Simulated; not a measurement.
The input (input.yaml):

```yaml
crystal:
  periodic: [false, false, false]
  atoms:
    - { symbol: Si, position_ang: [0.0, 0.0, 0.0] }
    - { symbol: "N", position_ang: [1.1383, 0.0, 1.6687] }
    - { symbol: H, position_ang: [0.2613, -0.2713, 2.1987] }
    - { symbol: H, position_ang: [2.0153, 0.2713, 2.1987] }
    - { symbol: H, position_ang: [1.6341, 0.0, 0.2923] }
    - { symbol: O, position_ang: [-0.7913, 1.3709, -0.5594] }
    - { symbol: H, position_ang: [-1.7491, 1.1401, -0.7818] }
    - { symbol: H, position_ang: [-0.6877, -1.1914, -0.4862] }
basis:
  gaussian: { orbitals: def2-SVP }
hamiltonian:
  xc: revpbe
  dispersion: d4
relax:
  f_tol: 0.15
  max_steps: 25
  restrain:
    - { distance: [1, 4], at: 1.06, k: 30.0 }
    - { distance: [0, 1], at: 3.02, k: 30.0 }
    - { distance: [0, 4], at: 2.66, k: 30.0 }
```

Run as:

```bash
$ dft run input.yaml --threads 1 --pin off --max-ram 2048MiB --backend cpu --events-out ev --progress --plain --runs-dir out
```

Hardware: 1 thread of Intel(R) Xeon(R) Platinum 8488C (Sapphire Rapids) (shared host).

Question: Roughly how long does this run take, and how much memory?

Answer: 25 s, with a peak of 0.15 GiB, for 18 ionic steps.
